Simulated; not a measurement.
Input file:

```yaml
crystal:
  periodic: [false, false, false]
  atoms:
    - {symbol: Li, position_ang: [-0.137846, 0.000000, 0.000000]}
    - {symbol: H, position_ang: [0.474627, 0.000000, -1.620863]}
    - {symbol: H, position_ang: [0.474627, 0.000000, 1.620863]}
basis:
  gaussian: {orbitals: aug-cc-pVTZ}
total_charge: -1
hamiltonian: {xc: {name: B3LYP}}
```

```sh
$ dft run in.yaml --threads 1 --pin off --events-out ev --progress --plain --max-ram 2393MiB
```

Output:

```
282 factors; their error is unknown
mean field evaluation 1: about -236.2753 eV, gradient 9.1e0 eV
mean field evaluation 2: about -236.5122 eV, gradient 6.1e0 eV
mean field evaluation 4: about -236.7791 eV, gradient 5.1e-2 eV
mean field evaluation 8: about -236.7593 eV, gradient 1.4e-4 eV
mean field -236.75927392 eV, -8.7007428354 hartree, gradient 5.3e-5 eV, S^2 0.000000; 0 other end points of the search recorded, 0 dependent functions left out
reference -236.75947793 eV, -8.7007503326 hartree; 3, 3 occupied and 89, 89 virtual orbitals, 282 factors
Total energy: -236.75947793 eV, -8.7007503326 hartree
```

Ran on 1 thread of Intel Xeon, shared host: 0.75 s wall, 0.19 GiB peak host memory.
